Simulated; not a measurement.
Program: an electronic-structure code.

input.yaml

```yaml
crystal:
  periodic: [false, false, false]
  atoms:
    - { symbol: B, position_ang: [0.221938, -0.119101, 0.173171] }
    - { symbol: H, position_ang: [0.157282, -0.082099, 1.377915] }
    - { symbol: O, position_ang: [1.354302, -0.39421, -0.490034] }
    - { symbol: H, position_ang: [2.099867, -0.556655, 0.097392] }
    - { symbol: Cl, position_ang: [-1.226791, 0.200164, -0.766644] }
basis:
  gaussian: { orbitals: def2-SVP }
hamiltonian:
  xc: pbe0
neb:
  order_check: false
  images: 0
  f_tol: 0.05
  max_iterations: 8
  initial_path: linear
  final_atoms:
    - { symbol: B, position_ang: [-0.85569265, -0.55107919, 0.19157584] }
    - { symbol: H, position_ang: [1.32911047, -0.02325681, 1.18661673] }
    - { symbol: O, position_ang: [1.57236356, 0.10825804, 0.26070574] }
    - { symbol: H, position_ang: [1.88104396, -0.76805457, -0.00123343] }
    - { symbol: Cl, position_ang: [-1.32022734, 0.28223152, -1.24586488] }
```

Command:

```bash
$ dft run input.yaml --threads 1 --pin off --max-ram 2048MiB --backend cpu --events-out ev --progress --plain --runs-dir out
```

Task: Does this input run?

Result: The program refused the input.

```
Error: invalid value for `neb.images`: must be ≥ 1; got 0
```

Cost: the PBE0/def2-SVP path search behind this (5 atoms in its input) lasted 0.05 s of wall time on one thread of AMD EPYC 7R43 (Zen 3). The host was shared, and the program was a development build.
